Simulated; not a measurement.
Rock-salt RbI was calculated with PBE+SOC (plane waves, PAW).

Settings: plane-wave cutoff 520 eV, 8×8×8 k mesh, Fermi–Dirac smearing 0.01 eV, PAW data made under PBE.

On both sides of the equilibrium volume: at 51.463 Å³/atom the pressure is 0.20 GPa and the direct gap at Γ 3.502 eV; at 53.563 Å³/atom they are -0.17 GPa and 3.424 eV. The fitted bulk modulus is 9.3 GPa.

**Question.** Work out the volume deformation potential of this gap and its pressure coefficient, in two ways.

**Answer.** a_V = dE_g/d ln V = (3.424 − 3.502)/ln(53.563/51.463) = -1.95 eV. Since dP = −B d ln V, dE_g/dP = −a_V/B = 210 meV/GPa. Straight from the pressures: (3.502 − 3.424)/(0.20 − (-0.17)) = 211 meV/GPa. At this level and over this range the gap at Γ widens under pressure.
